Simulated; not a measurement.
Rock-salt AgF was calculated with PBE-D3(BJ) (PAW).

Input:

Input:
```yaml
crystal:
  lattice:
    - [0.0, 2.4964208123, 2.4964208123]
    - [2.4964208123, 0.0, 2.4964208123]
    - [2.4964208123, 2.4964208123, 0.0]
  atoms:
    - { symbol: Ag, position: [0.0, 0.0, 0.0] }
    - { symbol: F, position: [0.5, 0.5, 0.5] }
basis:
  ecutwfc: 520
  ecutrho_ratio: 4
  xc_grid: 2
kpoints:
  mp_grid: { grid: [20, 20, 20] }
hamiltonian:
  xc: pbe
  dispersion: d3bj
  pseudopotentials: { paw: { folder: ./paw }, kind: paw }
scf:
  occupations: { method: fermi_dirac, width: 0.05 }
output:
  forces: true
  stress: true
  eigenvalues: false
relax:
  f_tol: 0.004
  escape_saddle: false
  max_steps: 80
```

Output (set-up and result lines):

```
WARN output.stress: scf.convergence.dr2_threshold = 1e-7 eV (the SCF's general default) is looser than the 2e-10 eV advised for a printed stress (1e-10 eV for …
Relaxation: its limit of steps is 80 (relax.max_steps)
Crystal: 2 atoms, lattice volume = 31.116 Å³
Basis set: ecut = 520 eV, 869 PW (Γ), exchange–correlation on 54×54×54 points (8 copies of the dense FFT grid, shifted against one another)
Symmetry: 48 space group operations
Space group: Fm-3m (ITA 225), of the structure as read, at distance tolerance 3.1e-5 Å
k-points: 256 of 8000
Initial density: superposition of atomic densities (chi_scale 0.1, normalization cell, long waves kept (reshape's long-wave potential 0.00 eV rms))
Functional: x = pbe(κ = 0.804, μ = 0.2195149727645171), c = pbe(β = 0.06672455060314922)
SCF iter   1: F=—  HF=-8402.899649 eV  |F-HF|=—  |Δ(HF+E_count)|=         —  Δρ=2.59e-1  dr2=1.90e1
SCF iter   2: F=—  HF=-8398.751874 eV  |F-HF|=—  |Δ(HF+E_count)|=    4.15e0  Δρ=7.95e-2  dr2=1.04e0
  ...
SCF iter   7: F=—  HF=-8398.543635 eV  |F-HF|=—  |Δ(HF+E_count)|=   9.21e-6  Δρ=4.62e-5  dr2=6.63e-7
SCF iter   8: F=-8398.543634 eV  HF=-8398.543634 eV  |F-HF|=9.93e-10  |Δ(HF+E_count)|=   7.65e-8  Δρ=2.74e-6  dr2=1.34e-9
SCF 1 converged in 8 iterations: F = -8398.543634 eV  dr2 = 1.34e-9
relax step   1: F+E_penalty+E_count = -8398.54363447 eV  Δ(F+E_penalty+E_count) = +0.000e0 eV  max|allowed force component| = 1.443e-29 eV/Å  Δτ_max = 0.0000 Å  (8 SCF iters, accepted)
SCF converged after 8 iterations
Free energy (F): -8398.543634 eV
Internal energy: -8398.540353 eV  (E = F + TS)
E sigma→0 (E₀):  -8398.541994 eV
--- Forces (eV/Å), atoms counted from 1 ---
  atom   1  Ag    -0.00000000    -0.00000000     0.00000000
  atom   2  F      0.00000000    -0.00000000     0.00000000
--- Stress (GPa, compression-positive) ---
       -1.232848       0.000000       0.000000
        0.000000      -1.232848       0.000000
        0.000000       0.000000      -1.232848
  P = ⅓ Tr σ = -1.2328 GPa (-12.328 kbar)
```

The cell is one volume of an energy–volume scan, off the minimum.
